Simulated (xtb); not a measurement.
xtb input:

```bash
xtb mol.xyz --gfn 2 --sp --chrg -1 --uhf 0
```
mol.xyz:
```
9

C      0.00227663     1.20322040     0.44486336
C     -0.00323775    -1.10658101     0.32114868
C      0.75429655     0.05058455    -0.25644294
C     -0.75323020     0.05431008    -0.25880444
H      0.00551906     2.07512735    -0.24949554
H     -0.00521134    -1.21291184     1.41329693
H     -0.00467620    -2.04349842    -0.23866461
H      1.26715092    -0.01708750    -1.21288037
H     -1.26341383    -0.01083375    -1.21684443
```

**Question.** What final total energy does it print?

**Answer.** -11.11139 Eh (GFN2-xTB).
